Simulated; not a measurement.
Input (r2SCAN/def2-TZVPD):

Input:
```yaml
crystal:
  periodic: [false, false, false]
  atoms:
    - {symbol: C, position_ang: [-0.00677442, 1.13492425, 0.30903550]}
    - {symbol: C, position_ang: [0.00621328, -1.13287317, 0.31648329]}
    - {symbol: C, position_ang: [0.74276151, 0.00321406, -0.31659517]}
    - {symbol: C, position_ang: [-0.74219232, -0.00529457, -0.31789940]}
    - {symbol: H, position_ang: [-0.00831064, 1.23676748, 1.39372236]}
    - {symbol: H, position_ang: [-0.01170322, 2.07740938, -0.22784986]}
    - {symbol: H, position_ang: [0.00580282, -1.22760088, 1.40181571]}
    - {symbol: H, position_ang: [0.01209977, -2.07885887, -0.21420004]}
    - {symbol: H, position_ang: [1.42548386, 0.00439170, -1.14856569]}
    - {symbol: H, position_ang: [-1.42342090, -0.01193223, -1.15106786]}
basis:
  gaussian:
    orbitals: def2-TZVPD
hamiltonian:
  xc: {name: r2SCAN}
total_charge: 1
magnetization: {spin_polarized: true, initial_magnetization: 1}
```

End of the output:

```
WARN dft: RAYON_NUM_THREADS=4 ignored (pool sized by the plan → 4); use --threads N
Functional definition: r2SCAN
integrals: 0.09 GiB planned
1002 factors; their error is unknown
mean field: 1.14 GiB planned
mean field evaluation 1: about -4219.0431 eV, gradient 5.5e1 eV
mean field evaluation 2: about -4209.4423 eV, gradient 7.0e1 eV
mean field evaluation 4: about -4233.3049 eV, gradient 5.4e0 eV
mean field evaluation 8: about -4233.4405 eV, gradient 6.2e-2 eV
mean field evaluation 16: about -4233.3835 eV, gradient 4.6e-4 eV
mean field -4233.38353037 eV, -155.5739752506 hartree, gradient 2.1e-5 eV, S^2 0.762754; 0 other end points of the search recorded, 0 dependent functions left out
reference -4233.38354296 eV, -155.5739757133 hartree; 15, 14 occupied and 187, 188 virtual orbitals, 1002 factors
Total energy: -4233.38354296 eV, -155.5739757133 hartree
```
